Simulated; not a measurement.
# Molecular dynamics, step by step

CHClOS (SMILES Cl.O=C=S), singlet, BHLYP-D4/def2-SVP. Settings (timestep in fs, temperature in K; T counts 9 degrees of freedom):

```yaml
hamiltonian: {xc: {name: BHLYP}, dispersion: d4}
md: {n_steps: 40, timestep: 0.75, temperature: 300, ensemble: nve, seed: 309, initial_velocities: maxwell_boltzmann}
```

Start (the SMILES describes the start alone):

```tsv
atom	x (Å)	y (Å)	z (Å)
Cl1	-0.1435	-0.0754	-2.9350
H2	0.1375	0.2467	-1.7265
O3	0.3702	0.4681	0.4371
C4	0.0392	-0.0039	1.4385
S5	-0.4035	-0.6354	2.7860
```

```tsv
step	time (fs)	potential energy less the start (meV)	kinetic energy (meV)	T (K)
0	0.00	0.0	116.3	300
2	1.50	-1.1	117.4	303
4	3.00	5.7	110.7	286
6	4.50	14.4	102.1	263
8	6.00	19.4	97.1	250
10	7.50	20.0	96.4	249
12	9.00	20.6	95.7	247
14	10.50	26.3	90.1	232
16	12.00	35.0	81.6	210
18	13.50	38.2	78.4	202
20	15.00	33.9	82.5	213
22	16.50	31.9	84.4	218
24	18.00	38.5	77.9	201
26	19.50	46.8	69.8	180
28	21.00	47.8	68.8	177
30	22.50	44.3	72.1	186
32	24.00	44.4	72.0	186
34	25.50	49.6	66.8	172
36	27.00	55.6	60.9	157
38	28.50	56.8	59.8	154
40	30.00	52.2	64.2	166
```

Step 16, positions (Å) and forces (eV/Å):

```json
{"atom": "Cl1", "x": "-0.146", "y": "-0.085", "z": "-2.967", "Fx": "-0.022", "Fy": "-0.044", "Fz": "-0.126"}
{"atom": "H2", "x": "-0.188", "y": "0.237", "z": "-1.734", "Fx": "0.063", "Fy": "0.063", "Fz": "0.169"}
{"atom": "O3", "x": "0.418", "y": "0.512", "z": "0.481", "Fx": "-0.769", "Fy": "-0.845", "Fz": "1.194"}
{"atom": "C4", "x": "0.034", "y": "-0.001", "z": "1.450", "Fx": "0.786", "Fy": "0.804", "Fz": "-0.965"}
{"atom": "S5", "x": "-0.412", "y": "-0.648", "z": "2.795", "Fx": "-0.058", "Fy": "0.021", "Fz": "-0.272"}
```

Step 26, positions (Å) and forces (eV/Å):

```csv
atom,x,y,z,Fx,Fy,Fz
Cl1,-0.148,-0.090,-2.986,-0.081,0.079,0.340
H2,-0.352,0.240,-1.757,0.127,-0.058,-0.299
O3,0.431,0.523,0.523,0.297,0.581,-1.438
C4,0.050,0.014,1.462,-0.258,-0.570,1.523
S5,-0.417,-0.653,2.792,-0.084,-0.032,-0.126
```

Step 34, positions (Å) and forces (eV/Å):

```
atom       x       y       z      Fx      Fy      Fz
 Cl1  -0.151  -0.094  -3.000   0.018  -0.060  -0.170
  H2  -0.449   0.241  -1.809   0.031   0.079   0.223
  O3   0.442   0.537   0.538  -0.278  -0.263   0.287
  C4   0.065   0.021   1.495   0.541   0.653  -1.053
  S5  -0.423  -0.658   2.789  -0.311  -0.408   0.714
```

Last step (40):

```json
{"atom": "Cl1", "x (Å)": "-0.1522", "y (Å)": "-0.0978", "z (Å)": "-3.0106"}
{"atom": "H2", "x (Å)": "-0.5076", "y (Å)": "0.2532", "z (Å)": "-1.8219"}
{"atom": "O3", "x (Å)": "0.4484", "y (Å)": "0.5469", "z (Å)": "0.5482"}
{"atom": "C4", "x (Å)": "0.0826", "y (Å)": "0.0334", "z (Å)": "1.5105"}
{"atom": "S5", "x (Å)": "-0.4288", "y (Å)": "-0.6642", "z (Å)": "2.7901"}
```

Hardware: 2 CPU threads of an Arm Neoverse V1, shared host. Wall time about 43 s.
